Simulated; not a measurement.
Rock-salt SrTe was calculated with RPBE (PAW).

Settings: plane-wave cutoff 520 eV, 10×10×10 k mesh, Fermi–Dirac smearing 0.01 eV, scalar-relativistic PAW data made under PBE.

The cell has the measured lattice: a = b = c = 6.6400 Å, α = β = γ = 90.00°.

Task: Predict the band gap, smallest direct gap on the k points sampled and direct gap at Γ.

Result: 
band gap: 1.80 eV
smallest direct gap on the k points sampled: 2.53 eV
direct gap at Γ: 3.08 eV

Note: cell and atoms aren't relaxed at this level (pressure 2.7 GPa).

Spin–orbit coupling is not included; with these elements it can move the gap by several tenths of an eV or more.

Computed values are for the static lattice.

Cost on a shared machine: around 5 core-seconds (rough).
